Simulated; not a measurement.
Input file for the program: R-r2SCAN/def2-TZVPPD on CH4O (SMILES CO) with ghost functions, monomers drawn apart or pushed together. Files ending in .json are basis or fitting sets from the Basis Set Exchange.

Input:
```yaml
crystal:
  periodic: [false, false, false]
  atoms:
    - {symbol: C, position_ang: [-0.09655471, -0.29174933, 4.66742627]}
    - {symbol: O, position_ang: [-0.19686134, 0.75472546, 3.69571001]}
    - {symbol: H, position_ang: [0.25760167, 0.09648063, 5.62467822]}
    - {symbol: H, position_ang: [0.63200243, -1.00282702, 4.28403700]}
    - {symbol: H, position_ang: [-1.05199650, -0.80292255, 4.80715476]}
    - {symbol: H, position_ang: [-0.84638676, 1.40414283, 3.98376330]}
basis:
  gaussian:
    orbitals: def2-TZVPPD.json
    ghost_atoms:
      - {symbol: C, position_ang: [-0.11277620, -0.62852428, -0.25597982]}
      - {symbol: N, position_ang: [-0.13684190, -0.18249042, 0.81773471]}
      - {symbol: H, position_ang: [-0.16687266, 0.19862720, 1.76612103]}
hamiltonian:
  xc: {name: r2SCAN}
scf: {lower_state_search: off}
```

Program output:

```
WARN dft: RAYON_NUM_THREADS=1 ignored (pool sized by the plan → 1); use --threads N
Functional definition: r2SCAN
these checks for a lower state are left out or cut short: stability, starts, cluster_reference, orbital_swaps, neighbouring_geometries, increment
integrals: 0.11 GiB planned
979 factors; their error is unknown
mean field: 1.00 GiB planned
mean field evaluation 1: about -3142.7771 eV, gradient 5.5e1 eV
mean field evaluation 2: about -3133.5704 eV, gradient 8.8e1 eV
mean field evaluation 4: about -3148.5332 eV, gradient 4.4e0 eV
mean field evaluation 8: about -3148.5744 eV, gradient 3.0e-2 eV
mean field evaluation 16: about -3148.5532 eV, gradient 9.4e-6 eV
mean field -3148.55315395 eV, -115.7071942418 hartree, gradient 2.0e-6 eV, S^2 0.000000; 0 other end points of the search recorded, 0 dependent functions left out
reference -3148.55316645 eV, -115.7071947011 hartree; 9, 9 occupied and 227, 227 virtual orbitals, 979 factors
Total energy: -3148.55316645 eV, -115.7071947011 hartree
Checks for a lower state left out: stability, starts, cluster_reference, orbital_swaps, neighbouring_geometries, increment
```

The run converged.

Cost: very roughly 6 core-seconds.
